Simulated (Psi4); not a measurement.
**M06-L/aug-cc-pVDZ run of SOF2 (thionyl fluoride)**

What is the vertical singlet–triplet gap of SOF2 (thionyl fluoride) at M06-L/aug-cc-pVDZ? 

The results are computed with Psi4 1.11.

2 further runs of the same task are left out: 2 set aside as unsound or not needed.

## (1) The structure to begin with

SOF2 has 4 atoms, charge 0, and is taken as a singlet. SMILES: `O=S(F)F`. The coordinates come from a PBE0-D4/def2-TZVP relaxation.

Bond lengths: O1–S2 1.419 Å, S2–F3 1.588 Å, S2–F4 1.588 Å. Angles: O1–S2–F3 106.5°, O1–S2–F4 106.4°, F3–S2–F4 93.0°.

## (2) The energy at M06-L/aug-cc-pVDZ

The input, input.dat:

```
memory 1.6 GB

molecule {
  O
  S 1 r2
  F 2 r3 1 a3
  F 2 r4 1 a4 3 d4

  r2 = 1.418942
  r3 = 1.587883
  a3 = 106.45498
  r4 = 1.587906
  a4 = 106.44924
  d4 = -98.30188
  units angstrom
  symmetry c1
}

set basis aug-cc-pVDZ
set puream true
set e_convergence 1e-09
set d_convergence 1e-08
set scf_type pk
set dft_radial_points 99
set dft_spherical_points 590

E, wfn = energy("m06-l", return_wfn=True)
oeprop(wfn, "QUADRUPOLE", "LOWDIN_CHARGES", "MAYER_INDICES", title="M06-L")
```

Launch:

```
$ psi4 input.dat output.dat -n 1
```

output.dat (excerpt; [...] marks lines left out):

```text
[...]
  Running in c1 symmetry.
[...]
  Nuclear repulsion =  193.929513181049799
[...]
  Multiplicity = 1
[...]
  Nalpha       = 21
  Nbeta        = 21
[...]
    Number of basis functions: 96
[...]
   @RKS iter   1:  -672.82771051149030    2.82497e-01   8.40193e-03 DIIS/ADIIS
[...]
   @RKS iter  13:  -673.05981251149694   -1.93268e-12   2.62146e-09 DIIS
[...]
    Orbital Energies [Eh]
    ---------------------
    Doubly Occupied:
       1A    -88.799163     2A    -24.574980     3A    -24.574966
       4A    -19.034882     5A     -8.127158     6A     -6.038799
       7A     -6.037860     8A     -6.027791     9A     -1.285935
      10A     -1.232733    11A     -1.093501    12A     -0.701052
      13A     -0.568087    14A     -0.528112    15A     -0.500878
      16A     -0.450382    17A     -0.437767    18A     -0.415274
      19A     -0.380191    20A     -0.357100    21A     -0.309250
[...]
  @RKS Final Energy:  -673.05981251149694
   => Energetics <=
    Nuclear Repulsion Energy =            193.9295131810497992
    One-Electron Energy =               -1315.8944469567311444
    Two-Electron Energy =                 504.1436045034259905
    DFT Exchange-Correlation Energy =     -55.2384832392414893
    Empirical Dispersion Energy =           0.0000000000000000
    VV10 Nonlocal Energy =                  0.0000000000000000
    Total Energy =                       -673.0598125114969434
[...]
 Multipole Moments:
 ------------------------------------------------------------------------------------
     Multipole            Electronic (a.u.)      Nuclear  (a.u.)        Total (a.u.)
 ------------------------------------------------------------------------------------
 L = 1.  Multiply by 2.5417464519 to convert [e a0] to [Debye]
 Dipole X            :         -0.4888728            0.8036247            0.3147518
 Dipole Y            :         -0.4227690            0.6948361            0.2720671
 Dipole Z            :          1.4510886           -0.9763481            0.4747405
 Magnitude           :                                                    0.6312430
 L = 2.  Multiply by 1.3450342976 to convert [e a0^2] to [Debye ang]
 Quadrupole XX       :        -77.5506620           57.3617615          -20.1889005
 Quadrupole XY       :         24.5035099          -24.1594118            0.3440981
[...]
```

Wall time 33 s (1 thread of Intel Xeon Platinum 8375C at 2.90GHz (Ice Lake), shared host); peak memory 0.95 GiB.

## (3) The triplet: energy and gradient at UM06-L/aug-cc-pVDZ

The input, job.json:

```json
{
  "schema_name": "qcschema_input",
  "schema_version": 1,
  "molecule": {
    "schema_name": "qcschema_molecule",
    "schema_version": 2,
    "symbols": ["O", "S", "F", "F"],
    "geometry": [1.76198064, 0.12585576, -1.92336325, -0.28591556, -0.80540127, -0.46430571, -2.12480805, 1.51971775, 0.00075589, 0.64874298, -0.84017224, 2.38691307],
    "molecular_charge": 0,
    "molecular_multiplicity": 3,
    "fix_symmetry": "c1",
    "fix_com": true,
    "fix_orientation": true
  },
  "driver": "gradient",
  "model": {
    "method": "m06-l",
    "basis": "aug-cc-pVDZ"
  },
  "keywords": {
    "reference": "uks",
    "puream": true,
    "e_convergence": 1e-09,
    "d_convergence": 1e-08,
    "scf_type": "pk",
    "dft_radial_points": 99,
    "dft_spherical_points": 590,
    "maxiter": 200,
    "scf_properties": ["WIBERG_LOWDIN_INDICES", "MAYER_INDICES", "LOWDIN_CHARGES"]
  }
}
```

Launch:

```
$ psi4 --qcschema job.json -n 1 --memory 1600MB
```

stdout (excerpt; [...] marks lines left out):

```text
[...]
  Running in c1 symmetry.
[...]
  Nuclear repulsion =  193.929517276310008
[...]
  Multiplicity = 3
[...]
  Nalpha       = 22
  Nbeta        = 20
[...]
    Number of basis functions: 96
[...]
   @UKS iter   1:  -672.64901699182269    4.61190e-01   7.71171e-03 DIIS/ADIIS
[...]
   @UKS iter  15:  -672.85472936678241   -3.41061e-13   2.24890e-09 DIIS
[...]
   @S^2 Observed:                2.007462951E+00
[...]
  @UKS Final Energy:  -672.85472936678241
   => Energetics <=
    Nuclear Repulsion Energy =            193.9295172763100084
    One-Electron Energy =               -1315.5914947940432285
    Two-Electron Energy =                 504.0468753625227691
    DFT Exchange-Correlation Energy =     -55.2396272115719569
    Empirical Dispersion Energy =           0.0000000000000000
    VV10 Nonlocal Energy =                  0.0000000000000000
    Total Energy =                       -672.8547293667824079
[...]
 Multipole Moments:
 ------------------------------------------------------------------------------------
     Multipole            Electronic (a.u.)      Nuclear  (a.u.)        Total (a.u.)
 ------------------------------------------------------------------------------------
 L = 1.  Multiply by 2.5417464519 to convert [e a0] to [Debye]
 Dipole X            :          3.4889772           -3.7633895           -0.2744123
 Dipole Y            :          5.4934063           -5.7636646           -0.2702583
 Dipole Z            :          1.3783804           -1.3267767            0.0516037
 Magnitude           :                                                    0.3885931
[...]
  -Total Gradient:
     Atom            X                  Y                   Z
    ------   -----------------  -----------------  -----------------
       1       -0.104833131198    -0.044436942478     0.077876807318
       2        0.066330431695     0.127865371010     0.049415255866
       3        0.045500416836    -0.063808950306    -0.041122710503
       4       -0.006792657613    -0.019326093636    -0.086116323384
[...]
```

The result, in JSON:

```text
{
 "driver": "gradient",
 "model": {
  "method": "m06-l",
  "basis": "aug-cc-pVDZ"
 },
 "success": true,
 "return_result": [-0.10483313119765619, -0.04443694247782154, 0.07787680731832247, 0.06633043169459468, 0.1278653710102286, 0.04941525586596213, 0.04550041683633935, -0.06380895030565267, -0.04112271050265858, -0.006792657612759961, -0.01932609363572435, -0.08611632338395453],
 "properties": {
  "calcinfo_nbasis": 96,
  "calcinfo_nmo": 96,
  "calcinfo_nalpha": 22,
  "calcinfo_nbeta": 20,
  "calcinfo_natom": 4,
  "nuclear_repulsion_energy": 193.92951727631,
  "return_energy": -672.8547293667824,
  "return_gradient": [-0.10483313119765619, -0.04443694247782154, 0.07787680731832247, 0.06633043169459468, 0.1278653710102286, 0.04941525586596213, 0.04550041683633935, -0.06380895030565267, -0.04112271050265858, -0.006792657612759961, -0.01932609363572435, -0.08611632338395453],
  "scf_one_electron_energy": -1315.5914947940432,
  "scf_two_electron_energy": 504.04687536252277,
  "scf_xc_energy": -55.23962721157196,
  "scf_dipole_moment": [-0.2744122997506122, -0.27025834904999524, 0.05160366025645269],
  "scf_total_energy": -672.8547293667824,
  "scf_total_gradient": [-0.10483313119765619, -0.04443694247782154, 0.07787680731832247, 0.06633043169459468, 0.1278653710102286, 0.04941525586596213, 0.04550041683633935, -0.06380895030565267, -0.04112271050265858, -0.006792657612759961, -0.01932609363572435, -0.08611632338395453],
  "scf_iterations": 15
 }
}
```

Wall time 69 s (1 thread of Intel Xeon Platinum 8375C at 2.90GHz (Ice Lake), shared host); peak memory 0.95 GiB.

## (4) What came out

Level: M06-L/aug-cc-pVDZ.

```
                                        quantity          value
                           singlet: total energy  -673.05981 Eh
                          singlet: dipole moment         1.60 D
                            singlet: HOMO energy       -8.42 eV
                            singlet: LUMO energy       -1.99 eV
                          singlet: HOMO–LUMO gap        6.43 eV
                           triplet: total energy  -672.85473 Eh
                          triplet: dipole moment         0.99 D
     triplet: HOMO energy (highest over α and β)       -2.87 eV
                                   triplet: ⟨S²⟩          2.007
               triplet: largest force on an atom     7.831 eV/Å
vertical energy of the triplet above the singlet       5.581 eV
```

What this shows: At this shape the triplet lies 5.58 eV (129 kcal/mol) above the singlet.
